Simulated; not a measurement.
Reaction: C3H6 (prop-1-ene, SMILES C=CC) → C2H3 (SMILES [CH]=C, doublet) + CH3 (SMILES [CH3], doublet) (the C-C bond breaks)
Each species at its own B3LYP-D3(BJ)/def2-TZVP minimum.

Property: bond dissociation energy (0 K, harmonic B3LYP-D3(BJ) zero-point energies), in kcal/mol. Open shells are spin-unrestricted; no spin-orbit coupling. CBS(X,Y): correlation extrapolated as X^-3, Hartree-Fock from the larger set. A bracket is a step between two methods taken in the basis named. Functionals run without relativity, which enters their misses. 'core' is core correlation in cc-pwCVTZ, 'X2C' scalar relativity in cc-pVTZ-DK, both at CCSD(T). The UHF reference of C2H3 ([CH]=C, doublet) is spin-contaminated (<S^2> up to 0.19 over the pure value in the sets run).

CCSD(T)/CBS(cc-pVTZ,cc-pVQZ) + [CCSDT(Q) - CCSD(T)]/cc-pVDZ + core + X2C gives 99.5 kcal/mol.

Question: What does PBE/def2-TZVPD give here, and how do the other levels compare?

Answer: PBE gives 97.5 kcal/mol, 2.0 kcal/mol below it. Differences of the others: B3LYP/def2-TZVPD -6.4; PBE0/def2-TZVPD -2.7; CCSD(T)/CBS(cc-pVTZ,cc-pVQZ) + core + X2C 0.4 kcal/mol. Nearer than PBE: CCSD(T)/CBS(cc-pVTZ,cc-pVQZ) + core + X2C.
